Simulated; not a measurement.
# What a trial cell of SrZn₂ relaxes into

Level of theory: DFT PBE, scalar-relativistic, plane waves, PAW. Cutoff 420 eV, Γ-centred k mesh, Gaussian smearing, no spin polarisation in the final step.

SrZn₂ was placed on the anatase structure type (I4_1/amd, No. 141), with Sr in place of Ti, Zn in place of O, at a guessed volume.

```yaml
crystal:
  lattice:
    - [-2.38793, 2.38793, 6.00231]
    - [2.38793, -2.38793, 6.00231]
    - [2.38793, 2.38793, -6.00231]
  atoms:
    - { symbol: Sr, position: [0.00000, 0.00000, 0.00000] }
    - { symbol: Sr, position: [0.75000, 0.25000, 0.50000] }
    - { symbol: Zn, position: [0.20660, 0.20660, 0.00000] }
    - { symbol: Zn, position: [0.95660, 0.45660, 0.50000] }
    - { symbol: Zn, position: [0.54340, 0.04340, 0.50000] }
    - { symbol: Zn, position: [0.79340, 0.79340, 0.00000] }
```

Cell and atoms relax at zero pressure; the relaxation can't lower the symmetry of the start. After a coarse first stage the cell is made exact in the group found at 0.06 Å.

Formation energies are uncorrected and refer to the elements' standard structures at the same level.

(1) Which crystal results?

(2) What are its volume, energy, density and gap?

## Answers

(1) It keeps I4_1/amd (No. 141), but not the shape of the type it started on. The result has the ThSi2 structure. Conventional cell: a = 4.418 Å, c = 15.894 Å. Sr is coordinated by 12 Zn at 3.39–3.46 Å; Zn has 3 Zn at 2.58–2.63 Å.

```
Sr Zn
1.0
    -2.20909    2.20909    7.94699
     2.20909   -2.20909    7.94699
     2.20909    2.20909   -7.94699
Sr Zn
2 4
Direct
  0.00000 0.00000 0.00000
  0.75000 0.25000 0.50000
  0.41722 0.41722 0.00000
  0.16722 0.66722 0.50000
  0.33278 0.83278 0.50000
  0.58278 0.58278 0.00000
```

(2) The volume per atom is 25.85 Å³ and the density is 4.68 g/cm³. The energy over the elements is -0.24 eV/atom. The gap on the 12×12×12 mesh is 0 eV (a metal).

The final run used a 12×12×12 mesh on its 6-atom cell and 0.10 eV smearing. The k mesh leaves about 4 meV/atom of noise in metals. A structure relaxed within its symmetry needn't be a true minimum.

Cost: 3 runs of about 18 core-minutes in all, on Intel Xeon Platinum 8259CL (Skylake/Cascade Lake) (shared hosts).